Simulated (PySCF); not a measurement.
Gas-phase reaction: CH3SiF3 + 4 C3H7 (n-propyl) → CH3SiH3 + 3 C2H5F + 2 C3H5 (allyl)

Computed with PySCF and rigid-rotor harmonic-oscillator thermochemistry at 1 bar. S°(298 K) at PBE0/def2-TZVP differs from the NASA 1993 table for C3H5 (allyl) (-17 J/mol/K); whether the harmonic model or the table's entry is off was not settled. † marks an energy on the PBE0/def2-TZVP geometry and frequencies; other levels use their own. MP2 freezes the core. 6-31G* has spherical d functions here. Open shells (unrestricted): C3H7 (n-propyl) (multiplicity 2), C3H5 (allyl) (multiplicity 2); the rest are closed-shell singlets. B3LYP is the form with VWN-RPA correlation. No R ln 2 is added for the mirror-image form of C3H7 (n-propyl). MP2 isn't extrapolated to the basis-set limit; its ΔH°(298 K) is 381.9 kJ in def2-SVP and 428.2 kJ in def2-TZVPP. The harmonic model lacks anharmonicity and excited electronic states, which grow with temperature; levels with a mode under 35 cm⁻¹ are left out. Internal rotation in CH3SiF3, C3H7 (n-propyl), CH3SiH3, C2H5F is treated as a harmonic vibration of one conformer, which makes the entropy rough. Warning, spin contamination: C3H5 (allyl) (HF/6-31G*, MP2/def2-SVP†).

ΔH° and ΔS° at 298 K: B3LYP/6-31G* 316 kJ, 99 J/K; HF/6-31G* 408 kJ, 110 J/K; MP2/def2-SVP† 382 kJ, 94 J/K; PBE0/def2-QZVP† 359 kJ, 94 J/K.

Problem. With the heat capacities included, give log10 K (1 bar) at 1000, 1400, 1600, 1800, 2500 K from B3LYP/6-31G*, HF/6-31G*, MP2/def2-SVP†, PBE0/def2-QZVP†.

Solution. 
| T (K) | B3LYP/6-31G* | HF/6-31G* | MP2/def2-SVP† | PBE0/def2-QZVP† |
|---|---|---|---|---|
| 1000 | -12.0 | -16.1 | -15.7 | -14.5 |
| 1400 | -7.5 | -10.2 | -10.2 | -9.4 |
| 1600 | -6.1 | -8.4 | -8.5 | -7.8 |
| 1800 | -5.0 | -7.0 | -7.2 | -6.6 |
| 2500 | -2.7 | -3.9 | -4.4 | -3.9 |
